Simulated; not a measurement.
Cuprite Ag2O was calculated with r²SCAN (plane waves, PAW).

Numerical settings: plane-wave cutoff 600 eV, 12×12×12 k mesh, finite displacements, no spin polarisation, scalar-relativistic PAW data made under PBE.

Computed at the level's own relaxed cell.

```xyz
6
Lattice="4.7565 0.0000 0.0000 0.0000 4.7565 0.0000 0.0000 0.0000 4.7565" Properties=species:S:1:pos:R:3 pbc="T T T"
Ag     3.5673     1.1891     3.5673
Ag     1.1891     3.5673     3.5673
Ag     3.5673     3.5673     1.1891
Ag     1.1891     1.1891     1.1891
O      0.0000     0.0000     0.0000
O      2.3782     2.3782     2.3782
```

Harmonic phonon frequencies (cm⁻¹; i marks an imaginary mode; at Γ without the LO shift):

```tsv
q point	frequencies
Γ	0 0 0 45 45 45 64 64 94 94 94 255 436 436 436 549 549 549
```
